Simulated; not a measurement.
Pulling on the C1–C2 bond in C2H4 (SMILES C=C) (multiplicity 1 held, fragments rigid). Energies count from the point at 1.325 Å.
Geometry at that point (charge 0, multiplicity 1):
```csv
atom,x (Å),y (Å),z (Å)
C,-0.6620,-0.0050,-0.0185
C,0.6620,0.0050,0.0185
H,-1.2392,0.9118,-0.0078
H,-1.2238,-0.9303,-0.0610
H,1.2392,-0.9118,0.0078
H,1.2238,0.9303,0.0610
```

Signs of static correlation in cc-pVTZ, from runs.

| R (Å) | T1 of restricted CCSD | ⟨S²⟩ of UHF | largest double amplitude of restricted CCSD |
|---|---|---|---|
| 1.060 | 0.007 | 0.000 | 0.061 |
| 1.192 | 0.009 | 0.000 | 0.088 |
| 1.325 | 0.011 | 0.000 | 0.117 |
| 1.457 | 0.013 | 0.381 | 0.149 |
| 1.590 | 0.016 | 0.644 | 0.183 |
| 1.788 | 0.020 | 0.880 | 0.239 |
| 1.987 | 0.025 | 1.116 | 0.298 |
| 2.318 | … | 1.628 | 0.402 |
| 2.649 | 0.039 | 1.876 | 0.510 |
| 3.047 | 0.047 | 1.979 | … |
| 3.576 | 0.054 | 2.016 | 0.720 |
| 4.239 | 0.058 | 2.024 | 0.768 |

Problem. Complete the blanks.

Solution. 
- 2.318, T1 of restricted CCSD: 0.032
- 3.047, largest double amplitude of restricted CCSD: 0.626

Doubts at one or more of the structures used: a restricted determinant that unrestricted orbitals would lower (R-CCSD(T)/cc-pVTZ); other coupled-cluster roots lie near (R-CCSD(T)/cc-pVTZ); T1 above 0.05 (R-CCSD(T)/cc-pVTZ, U-CCSD(T)/cc-pVTZ); a spin-contaminated determinant (U-CCSD(T)/cc-pVTZ); the program's own flag: large difference (U-CCSD(T)/cc-pVTZ).
